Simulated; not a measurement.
# triplet BNH6: levels of theory compared

Wanted: a comparison of 6 runs (UHF/STO-3G, U-r2SCAN/STO-3G, U-r2SCAN0/STO-3G, UBLYP/STO-3G, UBCCD(T)/STO-3G, UCCSDTQ/STO-3G) of triplet BNH6. 

The results are computed with an electronic-structure code.

48 further runs of the same task are left out: 2 that didn't finish, 46 set aside as unsound or not needed.

## (1) The structure to begin with

BNH6: 8 atoms, total charge 0, spin state triplet. SMILES of the parent species: `[BH3-][NH3+]`. Geometry: relaxed at PBE0-D4/def2-TZVP. That shape belongs to the parent species and isn't relaxed for this state.

Bond lengths: B1–N2 1.639 Å, B1–H3 1.212 Å, B1–H4 1.212 Å, B1–H5 1.212 Å, N2–H6 1.015 Å, N2–H7 1.015 Å, N2–H8 1.015 Å. Some angles: B1–N2–H6 110.9°, B1–N2–H7 110.9°, B1–N2–H8 110.9°, N2–B1–H3 105.3°, N2–B1–H4 105.3°, N2–B1–H5 105.3°, H6–N2–H7 108.0°, H6–N2–H8 108.0°, H7–N2–H8 108.0°, H3–B1–H4 113.3°.

## (2) The energy at UHF/STO-3G (run 1)

molecule.yaml reads:

```yaml
crystal:
  periodic: [false, false, false]
  atoms:
    - {symbol: B, position_ang: [-0.191300, 0.250800, -0.775400]}
    - {symbol: "N", position_ang: [0.206500, -0.255100, 0.731700]}
    - {symbol: H, position_ang: [-0.078200, -0.728400, -1.481000]}
    - {symbol: H, position_ang: [-1.332600, 0.649700, -0.687200]}
    - {symbol: H, position_ang: [0.604400, 1.126600, -1.038400]}
    - {symbol: H, position_ang: [0.140800, 0.507000, 1.398700]}
    - {symbol: H, position_ang: [1.156600, -0.611300, 0.755300]}
    - {symbol: H, position_ang: [-0.414000, -0.996500, 1.040500]}
basis:
  gaussian:
    orbitals: STO-3G
magnetization:
  spin_polarized: true
  initial_magnetization: 2
hamiltonian:
  xc: hf
accuracy: high
```

Launch:

```bash
$ dft run molecule.yaml --threads 1 --pin off --max-ram 2610MiB --events-out events.jsonl --progress --plain --runs-dir runs
```

Log:

```text
Warning: RAYON_NUM_THREADS=1 ignored (pool sized by the plan → 1); use --threads N
Functional definition: HF
  name "HF"
  exchange = exact_x
  correlation = 0
276 factors; integrals over basis functions are off by at most 8.0e-9 eV
mean field evaluation 1: about -2204.4783 eV, gradient 9.2e0 eV
mean field evaluation 2: about -2204.6725 eV, gradient 9.2e0 eV
mean field evaluation 4: about -2205.8363 eV, gradient 2.0e0 eV
mean field evaluation 8: about -2206.1554 eV, gradient 1.9e-1 eV
mean field evaluation 16: about -2206.1533 eV, gradient 3.3e-8 eV
mean field evaluation 32: about -2206.1453 eV, gradient 1.8e-1 eV
mean field evaluation 64: about -2206.0822 eV, gradient 1.8e0 eV
mean field evaluation 96: about -2206.1325 eV, gradient 2.3e-1 eV
mean field evaluation 128: about -2206.1529 eV, gradient 5.4e-7 eV
mean field evaluation 160: about -2206.1317 eV, gradient 6.7e-2 eV
mean field evaluation 192: about -2206.1236 eV, gradient 1.9e-5 eV
mean field -2206.15334545 eV, -81.0746400608 hartree, gradient 3.2e-8 eV, S^2 2.007064; 8 other end points of the search recorded, 0 dependent functions left out
reference -2206.15334545 eV, -81.0746400608 hartree; 10, 8 occupied and 6, 8 virtual orbitals, 276 factors
Total energy: -2206.15334545 eV, -81.0746400608 hartree
```

Run time: 0.24 s. Hardware: 1 thread of Arm Neoverse V1, shared host.

## (3) A single-point energy at U-r2SCAN/STO-3G (run 2)

Edit molecule.yaml of step 2 so:

```diff
@@ -14,2 +14,4 @@
     orbitals: STO-3G
+hamiltonian:
+  xc: {name: r2SCAN}
 magnetization:
@@ -17,4 +19,2 @@
   initial_magnetization: 2
-hamiltonian:
-  xc: hf
 accuracy: high
```

Launch:

```bash
$ dft run molecule.yaml --threads 1 --pin off --max-ram 2610MiB --events-out events.jsonl --progress --plain --runs-dir runs
```

Log:

```text
Warning: RAYON_NUM_THREADS=1 ignored (pool sized by the plan → 1); use --threads N
Functional definition: r2SCAN
  name "r2SCAN"
  parameter k0 = 0.174
  parameter k1 = 0.065
  parameter a1 = 4.9479
  exchange = r2scan_x(k0 = k0, k1 = k1, a1 = a1)
  correlation = r2scan_c
276 factors; integrals over basis functions are off by at most 8.0e-9 eV
mean field evaluation 1: about -2221.0903 eV, gradient 7.9e0 eV
mean field evaluation 2: about -2219.0594 eV, gradient 1.5e1 eV
mean field evaluation 4: about -2221.3630 eV, gradient 5.3e0 eV
mean field evaluation 8: about -2221.8100 eV, gradient 1.7e-1 eV
mean field evaluation 16: about -2221.7670 eV, gradient 1.1e-2 eV
mean field evaluation 32: about -2221.7670 eV, gradient 7.1e-8 eV
mean field evaluation 64: about -2221.7667 eV, gradient 4.9e-7 eV
mean field -2221.76700651 eV, -81.6484315214 hartree, gradient 7.2e-8 eV, S^2 2.003000; 6 other end points of the search recorded, 0 dependent functions left out
reference -2221.76700746 eV, -81.6484315563 hartree; 10, 8 occupied and 6, 8 virtual orbitals, 276 factors
Total energy: -2221.76700746 eV, -81.6484315563 hartree
```

Wall time 14 s (1 thread of Arm Neoverse V1, shared host); peak memory 0.23 GiB.

Runs 3 to 5 aren't shown in full; the table further down has their settings and results.

## (4) The energy at UCCSDTQ/STO-3G (run 6)

job.yaml reads:

```yaml
crystal:
  periodic: [false, false, false]
  atoms:
    - {symbol: B, position_ang: [-0.191300, 0.250800, -0.775400]}
    - {symbol: "N", position_ang: [0.206500, -0.255100, 0.731700]}
    - {symbol: H, position_ang: [-0.078200, -0.728400, -1.481000]}
    - {symbol: H, position_ang: [-1.332600, 0.649700, -0.687200]}
    - {symbol: H, position_ang: [0.604400, 1.126600, -1.038400]}
    - {symbol: H, position_ang: [0.140800, 0.507000, 1.398700]}
    - {symbol: H, position_ang: [1.156600, -0.611300, 0.755300]}
    - {symbol: H, position_ang: [-0.414000, -0.996500, 1.040500]}
basis:
  gaussian: {orbitals: STO-3G}
magnetization: {spin_polarized: true, initial_magnetization: 2}
correlation: {method: ccsdtq, frozen_orbitals: {B: 1, H: 0, "N": 1}}
accuracy: high
scf: {omitted_lower_state_checks: [cluster_reference, increment]}
```

Launch:

```bash
$ dft run job.yaml --threads 1 --pin off --max-ram 2610MiB --events-out events.jsonl --progress --plain --runs-dir runs
```

Log:

```text
Warning: RAYON_NUM_THREADS=1 ignored (pool sized by the plan → 1); use --threads N
[... 14 lines left out ...]
2 core orbitals not correlated: weight in the atoms' cores, before any rotation towards them, 1.000 or more for the frozen orbitals, at most 0.000 for the correlated occupied ones
[... 95 lines left out ...]
Total energy: -2209.72250153 eV, -81.2058041275 hartree
Checks for a lower state left out: cluster_reference, increment
```

It took 2 min on 1 thread of Arm Neoverse V1, shared host; peak memory 0.35 GiB.

## (5) The series

| run | level | frozen core orbitals | energy (Eh) | ⟨S²⟩ | wall time |
| --- | --- | --- | --- | --- | --- |
| 1 | UHF/STO-3G | – | -81.074640 | 2.007 | 0.24 s |
| 2 | U-r2SCAN/STO-3G | – | -81.648432 | 2.003 | 14 s |
| 3 | U-r2SCAN0/STO-3G | – | -81.632848 | 2.005 | 14 s |
| 4 | UBLYP/STO-3G | – | -81.645952 | 2.001 | 8.1 s |
| 5 | UBCCD(T)/STO-3G | 2 | -81.204971 | 2.007 | 0.6 s |
| 6 | UCCSDTQ/STO-3G | 2 | -81.205804 | 2.007 | 2 min |

## (6) Outcome

| quantity | value |
| --- | --- |
| run 6: total energy | -81.20580 Eh |
| run 6: correlation energy (2 core orbitals frozen) | -131.2 mEh |
| run 6: ⟨S²⟩ of the reference determinant | 2.007 |
| run 6: T1 diagnostic | 0.042 |

What this shows: Below the UHF energy at the same shape and in the same basis (STO-3G): UBCCD(T) -130.3 mEh; UCCSDTQ -131.2 mEh. Totals of different functionals can't be ranked against each other. In runs 1, 2, 3, 4, 5, 6 the basis is minimal, so the values are rough. All runs together took 2.7 min, the longest 2 min.
